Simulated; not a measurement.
Program: an electronic-structure code.

Input file:

```yaml
crystal:
  periodic: [false, false, false]
  atoms:
    - { symbol: B, position_ang: [0.032506, 0.468899, -0.110332] }
    - { symbol: F, position_ang: [-0.309972, 0.722691, 1.135058] }
    - { symbol: H, position_ang: [1.191419, 0.529073, -0.400846] }
    - { symbol: H, position_ang: [-0.840523, 0.268392, -0.904342] }
    - { symbol: S, position_ang: [0.230925, -2.72231, 0.559761] }
    - { symbol: H, position_ang: [-1.091015, -2.904381, 0.53532] }
    - { symbol: H, position_ang: [0.182506, 0.568899, -0.110332] }
basis:
  gaussian: { orbitals: def2-SVP }
hamiltonian:
  xc: hf
neb:
  order_check: false
  images: 4
  f_tol: 0.03
  max_iterations: 8
  climbing: false
  final_atoms:
    - { symbol: B, position_ang: [0.1117903, -0.48737694, -0.57473808] }
    - { symbol: F, position_ang: [-0.15056749, -0.02408009, 2.57577004] }
    - { symbol: H, position_ang: [1.11783021, 0.15216161, -0.59107361] }
    - { symbol: H, position_ang: [-0.93869802, -0.05471311, -0.93433439] }
    - { symbol: S, position_ang: [0.2620767, -2.18448047, 0.00774644] }
    - { symbol: H, position_ang: [-1.0088996, -2.5816739, -0.10275437] }
    - { symbol: H, position_ang: [0.07896589, -0.84933811, 2.28658497] }
  initial_path: idpp
```

Command:

```bash
$ dft run input.yaml --threads 1 --pin off --max-ram 2048MiB --backend cpu --events-out ev --progress --plain --runs-dir out
```

Task: Is this a sound run?

Result: The last atom was typed 0.18 Å from the first. The program accepted the input, but its numbers aren't properties of this system. It did not converge within its limit.

```
WARN: NEB end point (image 0): max|allowed force component| = 1.390e3 eV/Å (the criterion of neb.relax_end_points is 1.000e-2). That is over neb.f_tol: it is no minimum, so the barrier can be far off. Relax it first
NEB end point (image 5): max|allowed force component| = 1.891e-2 eV/Å (the criterion of neb.relax_end_points is 1.000e-2)
NEB iter   1: max|band force component| = 2.332e1 eV/Å  barrier→ = 0.0000 eV  barrier← = 204.5423 eV  Δτ_max = 0.2000 Å  (275 SCF iters)
NEB iter   2: max|band force component| = 5.859e0 eV/Å  barrier→ = 0.0000 eV  barrier← = 204.5423 eV  Δτ_max = 0.2000 Å  (151 SCF iters)
NEB iter   3: max|band force component| = 1.230e1 eV/Å  barrier→ = 0.0000 eV  barrier← = 204.5423 eV  Δτ_max = 0.1001 Å  (141 SCF iters)
NEB iter   4: max|band force component| = 3.318e0 eV/Å  barrier→ = 0.0000 eV  barrier← = 204.5423 eV  Δτ_max = 0.1991 Å  (136 SCF iters)
NEB iter   5: max|band force component| = 4.984e0 eV/Å  barrier→ = 0.0000 eV  barrier← = 204.5423 eV  Δτ_max = 0.1001 Å  (136 SCF iters)
NEB iter   6: max|band force component| = 3.879e0 eV/Å  barrier→ = 0.0000 eV  barrier← = 204.5423 eV  Δτ_max = 0.1001 Å  (135 SCF iters)
NEB iter   7: max|band force component| = 2.321e0 eV/Å  barrier→ = 0.0000 eV  barrier← = 204.5423 eV  Δτ_max = 0.0998 Å  (134 SCF iters)
NEB iter   8: max|band force component| = 1.933e0 eV/Å  barrier→ = 0.0000 eV  barrier← = 204.5423 eV  Δτ_max = 0.0996 Å  (134 SCF iters)
Error: NEB band did not converge after 8 iterations: max|band force component| = 1.93e0 eV/Å (threshold 3.0e-2); raise `neb.max_iterations` in a new run, which can start from the last band evaluated (`neb.initial_path`, with `crystal.atoms` and `neb.final_atoms` set to its first and last images), …
```

Cost: the run behind this (7 atoms in its input) lasted 18 s of wall time on one thread of Arm Neoverse V2, with a peak memory of 0.11 GiB. The host was shared with other jobs. The program was a development build.
